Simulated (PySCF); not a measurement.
**One shape, several levels: triplet LiF**

Aim: a comparison of 5 runs (U-revPBE/cc-pVTZ, UCAM-B3LYP/cc-pVTZ, UM06-L/cc-pVTZ, UPBE0/cc-pVTZ, UCCSD(T)/cc-pVTZ) of triplet LiF. Input form: a Python script.

The calculation is run with PySCF 2.14.0.

5 further runs of the same task are left out: 5 set aside as unsound or not needed.

**1. The structure to begin with**

LiF: 2 atoms, total charge 0, spin state triplet. SMILES of the parent species: `[Li][F]`. The shape is that of a PBE0-D4/def2-TZVP optimisation. That shape belongs to the parent species and isn't relaxed for this state.

Bond lengths: Li1–F2 1.560 Å.

**2. The energy at U-revPBE/cc-pVTZ (run 1)**

Input file calc.py:

```python
from pyscf import gto, dft

molecule = gto.M(
    atom='''
Li      -0.664430       0.218370      -0.344950
F        0.664430      -0.218370       0.344950
''',
    verbose=4,
    basis='cc-pvtz',
    charge=0,
    spin=2,
    max_memory=1860,
)

ks = dft.UKS(molecule)
ks.xc = 'revpbe'
ks.conv_tol = 1e-10
ks.grids.level = 5
ks.kernel()
if not ks.converged:
    ks = ks.newton().run(ks.mo_coeff, ks.mo_occ)

e_final = ks.e_tot
print('E(%s) = %.9f' % ('REVPBE', e_final))
```

Command:

```bash
$ OMP_NUM_THREADS=1 python calc.py
```

What it wrote:

```text
PySCF version 2.14.0

[INPUT] num. atoms = 2
[INPUT] num. electrons = 12
[INPUT] charge = 0
[INPUT] spin (= nelec alpha-beta = 2S) = 2
[INPUT] symmetry False subgroup None
[INPUT] Mole.unit = angstrom
[INPUT] Symbol           X                Y                Z      unit          X                Y                Z       unit  Magmom
[INPUT]  1 Li    -0.664430000000   0.218370000000  -0.344950000000 AA   -1.255590728945   0.412659493821  -0.651861026669 Bohr   0.0
[INPUT]  2 F      0.664430000000  -0.218370000000   0.344950000000 AA    1.255590728945  -0.412659493821   0.651861026669 Bohr   0.0

nuclear repulsion = 9.16077000317183
number of shells = 18
number of NR pGTOs = 85
number of NR cGTOs = 60
basis = cc-pvtz
ecp = {}

[... 35 lines left out ...]
[... the frontier-level lines of each cycle are left out ...]
[... 7 lines left out ...]
[... 11 lines left out ...]
[... 11 lines left out ...]
[... 11 lines left out ...]
[... 11 lines left out ...]
[... 12 lines left out ...]
[... 11 lines left out ...]
[... 11 lines left out ...]
[... 5 lines left out ...]

cycle= 39 E= -107.183994945295  delta_E= -1.12e-09  |g|= 4.34e-05  |ddm|= 0.00192


cycle= 40 E= -107.183994945574  delta_E= -2.79e-10  |g|= 2.47e-05  |ddm|= 0.000146


cycle= 41 E= -107.183994945709  delta_E= -1.35e-10  |g|= 3.37e-07  |ddm|= 0.000132


cycle= 42 E= -107.183994945709  delta_E= 1.42e-13  |g|= 6.66e-08  |ddm|= 3.25e-05


Extra cycle  E= -107.183994945709  delta_E= -1.14e-13  |g|= 1.3e-08  |ddm|= 4.02e-08
converged SCF energy = -107.183994945709  <S^2> = 2.0012781  2S+1 = 3.0008519
E(REVPBE) = -107.183994946
```

Run time: 17 s. Hardware: 1 thread of Arm Neoverse V1, shared host; peak memory 0.29 GiB.

**3. A single-point energy at UCAM-B3LYP/cc-pVTZ (run 2)**

Input file start.xyz:

```xyz
2
FLi
Li    -0.664430     0.218370    -0.344950
F      0.664430    -0.218370     0.344950
```

Input file input.py:

```python
from pyscf import gto, dft

mol = gto.M(
    atom='start.xyz',
    max_memory=1860,
    verbose=3,
    spin=2,
    basis='cc-pvtz',
)

myscf = dft.UKS(mol)
myscf.xc = 'cam-b3lyp'
myscf.grids.level = 5
myscf.conv_tol = 1e-10
myscf.kernel()
if not myscf.converged:
    myscf = myscf.newton().run(myscf.mo_coeff, myscf.mo_occ)

e_tot = myscf.e_tot
print('E(%s) = %.9f' % ('CAM-B3LYP', e_tot))
```

Command:

```bash
$ OMP_NUM_THREADS=1 python input.py
```

What it wrote:

```text
WARN: HOMO -0.0843405686093899 >= LUMO -0.585235020958056

WARN: HOMO -0.156961019240768 >= LUMO -0.354049041848763

WARN: HOMO -0.155498379995464 >= LUMO -0.315971228345223

WARN: HOMO -0.154908046985167 >= LUMO -0.321501349457362

WARN: HOMO -0.154509121052184 >= LUMO -0.320824454906742

WARN: HOMO -0.154414427156558 >= LUMO -0.320815036524085

WARN: HOMO -0.154385471968743 >= LUMO -0.320842419399112

WARN: HOMO -0.154379963836444 >= LUMO -0.320877153139492

WARN: HOMO -0.154379522457749 >= LUMO -0.320885297979538

WARN: HOMO -0.154379710887318 >= LUMO -0.320886574363357

WARN: HOMO -0.154379727176039 >= LUMO -0.320886672277322

converged SCF energy = -107.186347415381  <S^2> = 2.0014977  2S+1 = 3.0009983
E(CAM-B3LYP) = -107.186347415
```

Wall time 6.9 s (1 thread of Arm Neoverse V1, shared host); peak memory 0.3 GiB.

**4. A single-point energy at UM06-L/cc-pVTZ (run 3)**

Input file run.py:

```python
from pyscf import gto, dft

mol = gto.Mole()
mol.atom = [
    ('Li', (-0.664430, 0.218370, -0.344950)),
    ('F', (0.664430, -0.218370, 0.344950)),
]
mol.basis = 'cc-pvtz'
mol.verbose = 3
mol.spin = 2
mol.max_memory = 1860
mol.charge = 0
mol.build()

mf = dft.UKS(mol)
mf.xc = 'm06-l'
mf.grids.level = 5
mf.conv_tol = 1e-10
mf.kernel()
if not mf.converged:
    mf = mf.newton().run(mf.mo_coeff, mf.mo_occ)

energy = mf.e_tot
print(f'total energy: {energy:.8f} hartree')
```

Command:

```bash
$ OMP_NUM_THREADS=1 python run.py
```

What it wrote:

```text
WARN: HOMO -0.08517512763793 >= LUMO -0.505709520220748

WARN: HOMO -0.0992209342960741 >= LUMO -0.443948083539313

WARN: HOMO -0.0992170802764889 >= LUMO -0.399494939766081

WARN: HOMO -0.0988474887363129 >= LUMO -0.408687765498188

WARN: HOMO -0.0984076758092129 >= LUMO -0.407373658000504

WARN: HOMO -0.0983383477008797 >= LUMO -0.407393093597728

WARN: HOMO -0.098312539448159 >= LUMO -0.407390788266493

WARN: HOMO -0.0982830019994285 >= LUMO -0.407392573810569

WARN: HOMO -0.0982716825209895 >= LUMO -0.407391581048335

WARN: HOMO -0.098266747281194 >= LUMO -0.407390610442848

WARN: HOMO -0.0982615848382551 >= LUMO -0.407387645993214

WARN: HOMO -0.0982608111343115 >= LUMO -0.407385551430536

WARN: HOMO -0.0982608693571372 >= LUMO -0.407387860497646

WARN: HOMO -0.0982603652048386 >= LUMO -0.407388192182523

WARN: HOMO -0.098256055992163 >= LUMO -0.407394156551222

WARN: HOMO -0.0982516631286572 >= LUMO -0.407409669290741

WARN: HOMO -0.0982527872238048 >= LUMO -0.407408637013862

WARN: HOMO -0.0982497258869213 >= LUMO -0.407406343741656

WARN: HOMO -0.0982583165250865 >= LUMO -0.407415119190448

WARN: HOMO -0.0982589303021477 >= LUMO -0.407402708946236

WARN: HOMO -0.0982634910106537 >= LUMO -0.407392524845468

WARN: HOMO -0.0982702187875599 >= LUMO -0.407409664324591

WARN: HOMO -0.0982705149030156 >= LUMO -0.407405940013231

WARN: HOMO -0.0982636706923117 >= LUMO -0.407407176820962

WARN: HOMO -0.0982695556764259 >= LUMO -0.407408005273561

WARN: HOMO -0.0982692749713738 >= LUMO -0.407406424628313

WARN: HOMO -0.0982665316558542 >= LUMO -0.407408581364052

WARN: HOMO -0.0982645767032988 >= LUMO -0.407420569686025

WARN: HOMO -0.0982621957549057 >= LUMO -0.407425060733134

WARN: HOMO -0.0982611020363979 >= LUMO -0.407426482583826

WARN: HOMO -0.0982605130093432 >= LUMO -0.407439170852495

WARN: HOMO -0.0982601425633014 >= LUMO -0.407425960138758

WARN: HOMO -0.0982595684108531 >= LUMO -0.407429123785121

WARN: HOMO -0.0982598072700238 >= LUMO -0.407435121520464

WARN: HOMO -0.0982597756599972 >= LUMO -0.407436563230563

WARN: HOMO -0.0982597826923435 >= LUMO -0.407436085562301

WARN: HOMO -0.0982599089051348 >= LUMO -0.407435195832846

WARN: HOMO -0.0982599405660007 >= LUMO -0.407436177183058

WARN: HOMO -0.0982600294971689 >= LUMO -0.407436315017506

WARN: HOMO -0.0982601479989622 >= LUMO -0.407437465985854

WARN: HOMO -0.0982601250086592 >= LUMO -0.407436792956373

WARN: HOMO -0.0982601725376355 >= LUMO -0.407437213424021

WARN: HOMO -0.0982601495849416 >= LUMO -0.407437435590561

WARN: HOMO -0.0982600949927281 >= LUMO -0.407436987829453

converged SCF energy = -107.198272029539  <S^2> = 2.0032028  2S+1 = 3.0021345
total energy: -107.19827203 hartree
```

Run time: 40 s. Hardware: 1 thread of Arm Neoverse V1, shared host; peak memory 0.33 GiB.

Run 4 isn't shown in full; the table further down has it.

**5. A single-point energy at UCCSD(T)/cc-pVTZ (run 5)**

Input file run.py:

```python
from pyscf import gto, scf, cc

mol = gto.M(
    atom='''
Li    -1.255591     0.412659    -0.651861
F      1.255591    -0.412659     0.651861
''',
    spin=2,
    max_memory=1860,
    charge=0,
    basis='cc-pvtz',
    unit='bohr',
    verbose=4,
)

mf = scf.UHF(mol)
mf.conv_tol = 1e-10
mf.kernel()
if not mf.converged:
    mf = mf.newton().run(mf.mo_coeff, mf.mo_occ)

mycc = cc.CCSD(mf, frozen=1)
mycc.kernel()
e_t = mycc.ccsd_t()
etot = mycc.e_tot + e_t
print('Final energy', etot)
```

Command:

```bash
$ OMP_NUM_THREADS=1 python run.py
```

What it wrote:

```text
PySCF version 2.14.0

[INPUT] num. atoms = 2
[INPUT] num. electrons = 12
[INPUT] charge = 0
[INPUT] spin (= nelec alpha-beta = 2S) = 2
[INPUT] symmetry False subgroup None
[INPUT] Mole.unit = bohr
[INPUT] Symbol           X                Y                Z      unit          X                Y                Z       unit  Magmom
[INPUT]  1 Li    -0.664430143436   0.218369738681  -0.344949985888 AA   -1.255591000000   0.412659000000  -0.651861000000 Bohr   0.0
[INPUT]  2 F      0.664430143436  -0.218369738681   0.344949985888 AA    1.255591000000  -0.412659000000   0.651861000000 Bohr   0.0

nuclear repulsion = 9.16076950048642
number of shells = 18
number of NR pGTOs = 85
number of NR cGTOs = 60
basis = cc-pvtz
ecp = {}

[... 19 lines left out ...]
WARN: beta  nocc = 5  HOMO -0.687900584185895 >= LUMO -0.687900584185884
[... 1 line left out ...]
WARN: HOMO -0.0592948449353354 >= LUMO -0.687900584185884
[... 46 lines left out ...]
converged SCF energy = -106.807631783582  <S^2> = 2.0034414  2S+1 = 3.0022934
[... 12 lines left out ...]
Init t2, MP2 energy = -0.214108091295503
[... 17 lines left out ...]
UCCSD converged
[... 2 lines left out ...]
Final energy -107.03996538641921
```

Wall time 13 s (1 thread of Arm Neoverse V1, shared host); peak memory 0.66 GiB.

**6. Overview of the runs**

| run | level | integration grid | frozen core orbitals | energy (Eh) | dipole moment (D) of the reference | HOMO energy (eV) | ⟨S²⟩ | wall time |
| --- | --- | --- | --- | --- | --- | --- | --- | --- |
| 1 | U-revPBE/cc-pVTZ | 5 | – | -107.183995 | 2.63 | -2.80 | 2.001 | 17 s |
| 2 | UCAM-B3LYP/cc-pVTZ | 5 | – | -107.186347 | 2.76 | -4.20 | 2.001 | 6.9 s |
| 3 | UM06-L/cc-pVTZ | 5 | – | -107.198272 | 3.63 | -2.67 | 2.003 | 40 s |
| 4 | UPBE0/cc-pVTZ | 5 | – | -107.109770 | 2.75 | -3.39 | 2.002 | 4.5 s |
| 5 | UCCSD(T)/cc-pVTZ | – | 1 | -107.039965 | 3.43 | -4.85 | 2.003 | 13 s |

**7. Summary of results**

```
                                                         quantity          value
                                              run 5: total energy  -107.03997 Eh
                      run 5: dipole moment (Hartree–Fock density)         3.43 D
run 5: HOMO energy (Hartree–Fock orbitals) (highest over α and β)       -4.85 eV
 run 5: LUMO energy (Hartree–Fock orbitals) (lowest over α and β)       -1.91 eV
                run 5: correlation energy (1 core orbital frozen)     -232.3 mEh
                                            run 5: (T) correction      -4.01 mEh
                         run 5: ⟨S²⟩ of the reference determinant          2.003
                                             run 5: T1 diagnostic          0.009
```

Over runs 1, 2, 3, 4 the dipole moment (its size) runs from 2.63 D (U-revPBE/cc-pVTZ) to 3.63 D (UM06-L/cc-pVTZ). Totals of different functionals can't be ranked against each other. All runs together took 81 s, the longest 40 s.
